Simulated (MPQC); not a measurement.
# A workflow on singlet SiH3S+

Wanted: a single-point energy (singlet SiH3S+, MP2/pcseg-0), then a single-point energy (doublet SiH3S, ZAPT2/pcseg-1), then the energy (singlet SiH3S+, MP2/pcseg-1), then the energy (doublet SiH3S, ZAPT2/pcseg-2), then a single-point energy (singlet SiH3S+, MP2/pcseg-2) of H3SSi. 

The calculation is run with MPQC 2.3.1.

### Step 1. Starting point

SiH3S+: 5 atoms, total charge +1, spin state singlet. As SMILES of the parent species, `[SiH3][S]`. The shape is that of a GFN2-xTB optimisation. That shape belongs to the parent species and isn't relaxed for this state.

Bond lengths: Si1–S2 2.119 Å, Si1–H3 1.456 Å, Si1–H4 1.457 Å, Si1–H5 1.457 Å. Angles: S2–Si1–H3 107.0°, S2–Si1–H4 106.7°, S2–Si1–H5 106.6°, H3–Si1–H4 112.0°, H3–Si1–H5 112.2°, H4–Si1–H5 111.9°.

### Step 2. The energy at MP2/pcseg-0 (run 1)

Input file job.in:

```
% emacs should use -*- KeyVal -*- mode
molecule<Molecule>: (
   symmetry = c1
   unit = bohr
   { atoms geometry } = {
      Si [ -0.31703935     0.05521780    -0.04344480 ]
      S  [ 3.58379001    -0.64273365     0.53008708 ]
      H  [ -1.67159504    -1.25562852     1.96191366 ]
      H  [ -0.93966632    -0.94134817    -2.53249757 ]
      H  [ -0.65548930     2.78451144     0.08394163 ]
   }
)
basis<GaussianBasisSet>: (
   name = "pcseg-0"
   molecule = $:molecule
   basisdir = "."
   puream = yes
)
mpqc: (
   checkpoint = no
   savestate = no
   restart = no
   do_energy = yes
   do_gradient = no
   optimize = no
   mole<MBPT2>: (
      molecule = $:molecule
      basis = $:basis
      memory = 1000000000
      method = mp
      nfzc = 10
      reference<CLHF>: (
         molecule = $:molecule
         basis = $:basis
         total_charge = 1
         memory = 1000000000
         print_evals = yes
         maxiter = 70
         value_accuracy = 1e-08
         guess_wavefunction<ExtendedHuckelWfn>: (
            molecule = $:molecule
            total_charge = 1
            multiplicity = 1
            basis<GaussianBasisSet>: (
               name = "STO-3G"
               molecule = $:molecule
            )
         )
      )
   )
)
```

The basis set pcseg-0 is read from a file made from the Basis Set Exchange's data (not shown).

Command:

```sh
$ mpqc job.in > job.out
```

Output:

```text
MPQC: Massively Parallel Quantum Chemistry
                                   Version 2.3.1

  Using IntegralV3 by default for molecular integrals evaluation

  CLSCF::init: total charge = 1

  docc = [ 16 ]
  nbasis = 32

  Molecular formula H3SSi

  The following keywords in "job.in" were ignored:
    mpqc:mole:reference:guess_wavefunction:multiplicity

[... 32 lines left out ...]
  nuclear repulsion energy =   80.6273616728
[... 21 lines left out ...]
  iter     5 energy = -686.8436273430 delta = 3.15438e-02
[... 4 lines left out ...]
  iter    10 energy = -686.8649367202 delta = 6.33920e-05
[... 5 lines left out ...]
  iter    65 energy = -686.8649377090 delta = 1.70957e-04
[... 4 lines left out ...]
  iter    70 energy = -686.8649376653 delta = 1.37885e-03
[... 1 line left out ...]
  A
        1  -92.28212    2.00000
        2  -68.99834    2.00000
        3   -9.22293    2.00000
[... 28 lines of this table left out ...]
       32    0.91794    0.00000

  HOMO is    16   A =  -0.675554
  LUMO is    17   A =  -0.363179

  total scf energy = -686.8649376653
ERROR: SC EXCEPTION RAISED:
terminate called after throwing an instance of 'sc::ToleranceExceeded'
```

It took 1.9 s on 1 thread of Arm Neoverse V2, shared host.

The run stopped without converging.

### Step 3. Doublet neutral SiH3S: the energy at ZAPT2/pcseg-1 (run 2)

Changes to job.in since step 2:

```diff
@@ -13,3 +13,3 @@
 basis<GaussianBasisSet>: (
-   name = "pcseg-0"
+   name = "pcseg-1"
    molecule = $:molecule
@@ -29,8 +29,9 @@
       memory = 1000000000
-      method = mp
+      method = zapt
       nfzc = 10
-      reference<CLHF>: (
+      reference<HSOSHF>: (
          molecule = $:molecule
          basis = $:basis
-         total_charge = 1
+         total_charge = 0
+         multiplicity = 2
          memory = 1000000000
@@ -41,4 +42,4 @@
             molecule = $:molecule
-            total_charge = 1
-            multiplicity = 1
+            total_charge = 0
+            multiplicity = 2
             basis<GaussianBasisSet>: (
```

The basis set pcseg-1 is read from a file made from the Basis Set Exchange's data (not shown).

Command:

```sh
$ mpqc job.in > job.out
```

Output:

```text
MPQC: Massively Parallel Quantum Chemistry
                                   Version 2.3.1

  Using IntegralV3 by default for molecular integrals evaluation

  HSOSSCF::init: total charge = 0

  docc = [ 16 ]
  socc = [ 1 ]

  Molecular formula H3SSi

  The following keywords in "job.in" were ignored:
    mpqc:mole:reference:guess_wavefunction:multiplicity

[... 49 lines left out ...]
  iter     6 energy = -688.1476384896 delta = 1.14169e-03
[... 9 lines left out ...]
  iter    65 energy = -688.1477082485 delta = 6.86819e-07
[... 24 lines left out ...]
  iter     2 energy = -688.1477082442 delta = 1.69999e-05
[... 9 lines left out ...]
  iter    61 energy = -688.1477082626 delta = 1.09562e-06
[... 8 lines left out ...]
  iter    70 energy = -688.1477082642 delta = 3.30930e-07
[... 1 line left out ...]
  A
        1  -91.92727    2.00000
        2  -68.77740    2.00000
        3   -8.94921    2.00000
[... 47 lines of this table left out ...]
       51    2.89448    0.00000

  HOMO is    17   A =  -0.218759
  LUMO is    18   A =   0.103156

  total scf energy = -688.1477082642
ERROR: SC EXCEPTION RAISED:
terminate called after throwing an instance of 'sc::ToleranceExceeded'
```

Wall time 23 s (1 thread of Arm Neoverse V2, shared host); peak memory 0.46 GiB.

The iterations ended before the threshold was met.

### Step 4. The energy at MP2/pcseg-1 (run 3)

Changes to job.in since step 3:

```diff
@@ -29,9 +29,8 @@
       memory = 1000000000
-      method = zapt
+      method = mp
       nfzc = 10
-      reference<HSOSHF>: (
+      reference<CLHF>: (
          molecule = $:molecule
          basis = $:basis
-         total_charge = 0
-         multiplicity = 2
+         total_charge = 1
          memory = 1000000000
@@ -42,4 +41,4 @@
             molecule = $:molecule
-            total_charge = 0
-            multiplicity = 2
+            total_charge = 1
+            multiplicity = 1
             basis<GaussianBasisSet>: (
```

The basis set pcseg-1 is read from a file made from the Basis Set Exchange's data (not shown).

Command:

```sh
$ mpqc job.in > job.out
```

Output:

```text
MPQC: Massively Parallel Quantum Chemistry
[...]
  CLSCF::init: total charge = 1
[...]
  nbasis = 51
[...]
  iter     1 energy = -635.5593627863 delta = 2.03764e-01
[...]
  LUMO is    17   A =  -0.354590
  total scf energy = -687.7499553440
[...]
  MP2 correlation energy [au]:         -0.188042488502
  MP2 energy [au]:                   -687.937997832542
Value of the MolecularEnergy: -687.9379978325
[...]
        symmetry = c1
[...]
```

Wall time 7.8 s (1 thread of Arm Neoverse V2, shared host); peak memory 0.32 GiB.

Run 4 isn't shown in full; the table further down has it.

### Step 5. A single-point energy at MP2/pcseg-2 (run 5)

Changes to job.in since step 4:

```diff
@@ -13,3 +13,3 @@
 basis<GaussianBasisSet>: (
-   name = "pcseg-1"
+   name = "pcseg-2"
    molecule = $:molecule
```

The basis set pcseg-2 is read from a file made from the Basis Set Exchange's data (not shown).

Command:

```sh
$ mpqc job.in > job.out
```

Output:

```text
MPQC: Massively Parallel Quantum Chemistry
                                   Version 2.3.1

  Using IntegralV3 by default for molecular integrals evaluation

  CLSCF::init: total charge = 1

  docc = [ 16 ]
  nbasis = 110

  Molecular formula H3SSi

  The following keywords in "job.in" were ignored:
    mpqc:mole:reference:guess_wavefunction:multiplicity

[... 32 lines left out ...]
  nuclear repulsion energy =   80.6273616728
[... 21 lines left out ...]
  iter     5 energy = -687.7850855473 delta = 1.15959e-02
[... 4 lines left out ...]
  iter    10 energy = -687.8244640268 delta = 4.83635e-05
[... 5 lines left out ...]
  iter    65 energy = -687.8244676236 delta = 4.25302e-07
[... 4 lines left out ...]
  iter    70 energy = -687.8244676545 delta = 9.93534e-06
[... 1 line left out ...]
  A
        1  -92.28452    2.00000
        2  -68.95962    2.00000
        3   -9.32052    2.00000
[... 106 lines of this table left out ...]
      110   24.19284    0.00000

  HOMO is    16   A =  -0.667375
  LUMO is    17   A =  -0.353369

  total scf energy = -687.8244676545
ERROR: SC EXCEPTION RAISED:
terminate called after throwing an instance of 'sc::ToleranceExceeded'
```

It took 1.7 min on 1 thread of Arm Neoverse V2, shared host; peak memory 0.5 GiB.

The iterations ended before the threshold was met.

### Step 6. Overview of the runs

```csv
run,level,partner,energy (Eh),wall time
1,MP2/pcseg-0,cation,not converged,1.9 s
2,ZAPT2/pcseg-1,base,not converged,23 s
3,MP2/pcseg-1,cation,-687.937998,7.8 s
4,ZAPT2/pcseg-2,base,not converged,3.4 min
5,MP2/pcseg-2,cation,not converged,1.7 min
```

### Step 7. What came out

| quantity | value |
| --- | --- |
| run 3, MP2/pcseg-1: total energy | -687.93800 Eh |
| run 3, MP2/pcseg-1: HOMO energy (Hartree–Fock orbitals) | -18.14 eV |
| run 3, MP2/pcseg-1: LUMO energy (Hartree–Fock orbitals) | -9.65 eV |
| run 3, MP2/pcseg-1: HOMO–LUMO gap (Hartree–Fock orbitals) | 8.49 eV |
| run 3, MP2/pcseg-1: correlation energy (10 core orbitals frozen) | -188.0 mEh |

All runs together took 5.6 min, the longest 3.4 min. 4 of the 5 runs gave no usable result.
